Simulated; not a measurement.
in.yaml

```yaml
crystal:
  periodic: [false, false, false]
  atoms:
    - {symbol: Zr, position_ang: [-0.015433, -0.009008, 0.021640]}
    - {symbol: H, position_ang: [-0.016266, -0.025151, -1.918313]}
    - {symbol: H, position_ang: [0.031698, 0.034159, 1.896673]}
basis:
  gaussian: {orbitals: def2-SVPD}
magnetization: {spin_polarized: false}
correlation: {method: qcisd_t, electrons: valence}
```

```sh
$ dft run in.yaml --threads 1 --pin off --events-out ev --progress --plain --max-ram 2393MiB
```

Question: What does the program do with this input?

Answer: Refused. The input was made wrong on purpose (a method name that the input doesn't accept), so the run isn't a sound calculation of what was asked.
```
Error: YAML parse error: error: line 10 column 23: unknown variant `qcisd_t`, expected one of mp2, rpa, ccsd, ccsd_t, bccd, bccd_t, ccsdt, ccsdt_q, ccsdt_q_b, ccsdtq, fci, sc_nevpt2, fic_nevpt4_sd, fic_mrcisd_q, fic_mrcisd_q_relaxed
  --> <input>:10:23
   |
 8 |   gaussian: {orbitals: def2-SVPD}
 9 | magnetization: {spin_polarized: false}
10 | correlation: {method: qcisd_t, electrons: valence}
   |                       ^ unknown variant `qcisd_t`, expected one of mp2, rpa, ccsd, ccsd_t, bccd, bccd_t, ccsdt, ccsdt_q, ccsdt_q_b, ccsdtq, fci, sc_nevpt2, fic_nevpt4_sd, fic_mrcisd_q, fic_mrcisd_q_relaxed
```

Cost: the CCSD(T)/def2-SVPD run behind this (3 atoms in its input) lasted 0.03 s of wall time on one thread of Arm Neoverse V2. The host was shared, and the program was a development build.
